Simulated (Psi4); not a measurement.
# PN (phosphorus nitride): B3LYP/def2-TZVP (sweep point 4)

What is the vertical singlet–triplet gap of PN (phosphorus nitride) at B3LYP/def2-TZVP (sweep point 4)? 

The calculation is run with Psi4 1.11.

4 further runs of the same task are left out: 4 set aside as unsound or not needed.

### Step 1. The system as given

PN: 2 atoms, total charge 0, spin state singlet. As SMILES, `N#P`. Geometry: the measured bond length.

Bond lengths: N1–P2 1.491 Å.

### Step 2. A single-point energy at B3LYP/def2-TZVP (sweep point 4)

File calc.dat:

```
memory 1600 mb

molecule {
  0 1
  N      0.00000000     0.00000000     0.00000000
  P      0.00000000     0.00000000     2.81732843
  units au
  symmetry c1
}

set reference rks
set puream true
set scf_type pk
set dft_radial_points 99
set dft_spherical_points 590
set d_convergence 1e-05
set e_convergence 1e-05

energy_value, wavefunction = energy('b3lyp/def2-TZVP', return_wfn=True)
print_variables()
```

Launch:

```console
psi4 calc.dat calc.out -n 1
```

calc.out:

```text
[...]
  Running in c1 symmetry.
[...]
  Nuclear repulsion =   37.269350240433290
[...]
  Multiplicity = 1
[...]
  Nalpha       = 11
  Nbeta        = 11
[...]
    Number of basis functions: 68
[...]
   @RKS iter   1:  -395.67985750653463   -5.89665e-02   1.44083e-02 DIIS/ADIIS
[...]
   @RKS iter   8:  -396.11579659481379   -9.12082e-07   1.41286e-06 DIIS
[...]
    Orbital Energies [Eh]
    ---------------------
    Doubly Occupied:
       1A    -77.103629     2A    -14.351342     3A     -6.592424
       4A     -4.753408     5A     -4.753408     6A     -4.748437
       7A     -0.853801     8A     -0.498331     9A     -0.337967
      10A     -0.337967    11A     -0.330314
[...]
  @RKS Final Energy:  -396.11579659481379
   => Energetics <=
    Nuclear Repulsion Energy =             37.2693502404332904
    One-Electron Energy =                -620.1418378316933513
    Two-Electron Energy =                 211.0079202471645772
    DFT Exchange-Correlation Energy =     -24.2512292507182607
    Empirical Dispersion Energy =           0.0000000000000000
    VV10 Nonlocal Energy =                  0.0000000000000000
    Total Energy =                       -396.1157965948137871
[...]
 Multipole Moments:
 ------------------------------------------------------------------------------------
     Multipole            Electronic (a.u.)      Nuclear  (a.u.)        Total (a.u.)
 ------------------------------------------------------------------------------------
 L = 1.  Multiply by 2.5417464519 to convert [e a0] to [Debye]
 Dipole X            :          0.0000000            0.0000000            0.0000000
 Dipole Y            :          0.0000000            0.0000000            0.0000000
 Dipole Z            :          1.5561624           -0.4240837            1.1320787
 Magnitude           :                                                    1.1320787
[...]
```

It took 4.8 s on 1 thread of Intel Xeon Platinum 8375C at 2.90GHz (Ice Lake), shared host; peak memory 0.45 GiB.

### Step 3. The triplet, same level

File input.in:

```
memory 1600 mb

molecule {
  0 3
  N      0.00000000     0.00000000     0.00000000
  P      0.00000000     0.00000000     2.81732843
  units bohr
  symmetry c1
}

set {
  basis                def2-TZVP
  reference            uks
  puream               true
  scf_type             pk
  dft_radial_points    99
  dft_spherical_points 590
  d_convergence        1e-05
  e_convergence        1e-05
  maxiter              100
}

e_tot = energy("b3lyp")
```

Launch:

```console
psi4 -n 1 input.in input.out
```

input.out:

```text
[...]
  Running in c1 symmetry.
[...]
  Nuclear repulsion =   37.269350240433290
[...]
  Multiplicity = 3
[...]
  Nalpha       = 12
  Nbeta        = 10
[...]
    Number of basis functions: 68
[...]
   @UKS iter   1:  -395.58528871129408    3.56023e-02   1.33930e-02 DIIS/ADIIS
[...]
   @UKS iter  10:  -395.97222284531091   -1.00053e-06   2.24444e-06 DIIS
[...]
   @S^2 Observed:                2.016744032E+00
[...]
    Orbital Energies [Eh]
    ---------------------
    Alpha Occupied:
       1A    -77.120661     2A    -14.385262     3A     -6.603517
       4A     -4.767400     5A     -4.764358     6A     -4.761711
       7A     -0.896939     8A     -0.543906     9A     -0.402142
      10A     -0.378229    11A     -0.364699    12A     -0.181275
    Alpha Virtual:
      13A     -0.110290    14A      0.032601    15A      0.216693
      16A      0.217585    17A      0.217841    18A      0.252727
      19A      0.253235    20A      0.256104    21A      0.354300
      22A      0.355785    23A      0.361825    24A      0.383880
      25A      0.385111    26A      0.484608    27A      0.748531
[...]
  @UKS Final Energy:  -395.97222284531091
   => Energetics <=
    Nuclear Repulsion Energy =             37.2693502404332904
    One-Electron Energy =                -619.6897284528995442
    Two-Electron Energy =                 210.7080854857164240
    DFT Exchange-Correlation Energy =     -24.2599301185610265
    Empirical Dispersion Energy =           0.0000000000000000
    VV10 Nonlocal Energy =                  0.0000000000000000
    Total Energy =                       -395.9722228453109096
[...]
 Multipole Moments:
 ------------------------------------------------------------------------------------
     Multipole            Electronic (a.u.)      Nuclear  (a.u.)        Total (a.u.)
 ------------------------------------------------------------------------------------
 L = 1.  Multiply by 2.5417464519 to convert [e a0] to [Debye]
 Dipole X            :          0.0000000            0.0000000            0.0000000
 Dipole Y            :          0.0000000            0.0000000            0.0000000
 Dipole Z            :          0.9382175           -0.4240837            0.5141338
 Magnitude           :                                                    0.5141338
[...]
```

Wall time 6.9 s (1 thread of Intel Xeon Platinum 8375C at 2.90GHz (Ice Lake), shared host); peak memory 0.45 GiB.

### Step 4. What came out

At B3LYP/def2-TZVP (sweep point 4):

| quantity | value |
| --- | --- |
| singlet: total energy | -396.11580 Eh |
| singlet: dipole moment | 2.88 D |
| singlet: HOMO energy | -8.99 eV |
| singlet: LUMO energy | -2.57 eV |
| singlet: HOMO–LUMO gap | 6.41 eV |
| triplet: total energy | -395.97222 Eh |
| triplet: dipole moment | 1.31 D |
| triplet: HOMO energy (highest over α and β) | -4.93 eV |
| triplet: ⟨S²⟩ | 2.017 |
| vertical energy of the triplet above the singlet | 3.907 eV |

At this shape the triplet lies 3.91 eV (377 kJ/mol) above the singlet.
